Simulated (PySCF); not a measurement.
Gas-phase reaction: 2 (CH3)2Si + C4H10 (isobutane) → 2 SiH3 + 2 C4H8 (1-butene)

Method: PySCF energies plus ideal-gas RRHO corrections (1 bar). S°(298 K) at PBE0/def2-TZVP differs from the NASA 1993 table for C4H8 (1-butene) (-15 J/mol/K); whether the harmonic model or the table's entry is off was not settled. † marks an energy on the PBE0/def2-TZVP geometry and frequencies; other levels use their own. MP2 freezes the core. 6-31G* has spherical d functions here. Open shells (unrestricted): SiH3 (multiplicity 2); the rest are closed-shell singlets. No R ln 2 is added for the mirror-image form of (CH3)2Si. (CH3)2Si: computed as isolated molecules; such fragments, hydroxides, amides, oligomers or adducts are transient or little studied in the gas. MP2 isn't extrapolated to the basis-set limit; its ΔH°(298 K) is 192.8 kJ in def2-SVP and 229.1 kJ in def2-TZVPP. The harmonic model lacks anharmonicity and excited electronic states, which grow with temperature; levels with a mode under 35 cm⁻¹ are left out. Internal rotation in (CH3)2Si, C4H10 (isobutane), C4H8 (1-butene) is treated as a harmonic vibration of one conformer, which makes the entropy rough.

| level | ΔE electronic, kJ | ΔH°(298 K), kJ | ΔS°(298 K), J/K | ΔG°(1200 K), kJ |
|---|---|---|---|---|
| BLYP/def2-TZVP† | 227 | 192 | 133 | 41 |
| HF/6-31G* | 168 | 131 | 122 | -8 |
| M06-2X/def2-TZVP† | 275 | 241 | 133 | 90 |
| MP2/def2-SVP† | 228 | 193 | 133 | 42 |
| MP2/def2-TZVPP† | 264 | 229 | 133 | 78 |
| PBE/def2-SVP | 241 | 206 | 133 | 55 |
| PBE/def2-TZVP† | 255 | 220 | 133 | 69 |
| PBE0/def2-SVP† | 248 | 213 | 133 | 62 |
| r2SCAN/def2-TZVP† | 232 | 197 | 133 | 46 |
| ωB97M-V/def2-TZVP† | 295 | 261 | 133 | 110 |
| ωB97X-V/def2-TZVP† | 270 | 235 | 133 | 84 |
ΔH° is lowest at HF/6-31G* and highest at ωB97M-V/def2-TZVP†. No reference value is set beside these.
